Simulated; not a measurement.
`C=C(Cl)OC` and `C=C(S)OC` differ in one atom or group.

PBE0-D4/def2-TZVP geometries, multiplicity 1. Each molecule was computed in one conformer, which needn't be the lowest.

```json
{"property": "HOMO energy (ωB97M-V/def2-TZVPP) / eV", "`C=C(Cl)OC`": "-9.27"}
{"property": "size of the dipole moment (ωB97M-V/def2-TZVPP) / D", "`C=C(Cl)OC`": "1.40"}
{"property": "LUMO energy (ωB97M-V/def2-TZVPP) / eV", "`C=C(Cl)OC`": "2.28"}
{"property": "HOMO–LUMO gap (PBE0/def2-TZVPP) / eV", "`C=C(Cl)OC`": "7.22"}
{"property": "HOMO energy (B3LYP/def2-TZVPP) / eV", "`C=C(Cl)OC`": "-6.83"}
{"property": "HOMO–LUMO gap (PBE/def2-TZVPP) / eV", "`C=C(Cl)OC`": "5.02"}
```

Problem. What does the change do to each property? (Estimate.)

Solution. The program gave:
```
                                          property  `C=C(S)OC`  shift
             HOMO energy (ωB97M-V/def2-TZVPP) / eV       -8.62   0.65
size of the dipole moment (ωB97M-V/def2-TZVPP) / D        1.92   0.52
             LUMO energy (ωB97M-V/def2-TZVPP) / eV        2.34   0.06
              HOMO–LUMO gap (PBE0/def2-TZVPP) / eV        6.79  -0.43
               HOMO energy (B3LYP/def2-TZVPP) / eV       -6.24   0.59
               HOMO–LUMO gap (PBE/def2-TZVPP) / eV        4.67  -0.35
```

With PBE0 the HOMO rises by 0.61 eV and the LUMO rises by 0.17 eV, so the gap narrows by about 0.44 eV. PBE moves the HOMO by 0.54 eV and ωB97M-V by 0.65 eV. Dipoles are sizes alone; their direction can turn.

B3LYP here is the variant with VWN-RPA as its local correlation; programs differ in this.

Positive LUMOs are unbound, so they and the gaps depend on the basis.

Wall-clock times of runs on species here (10 to 11 atoms): PBE0-D4/def2-TZVPP single point (2 runs), 2.1 s each; wB97M-V/def2-TZVPP single point (2 runs), 8 to 8.5 s each; PBE0-D4/def2-TZVP relaxation (2 runs), 20 to 26 s each. They ran on 4 threads of Arm Neoverse V2. The hosts were shared with other jobs. The program was a development build.
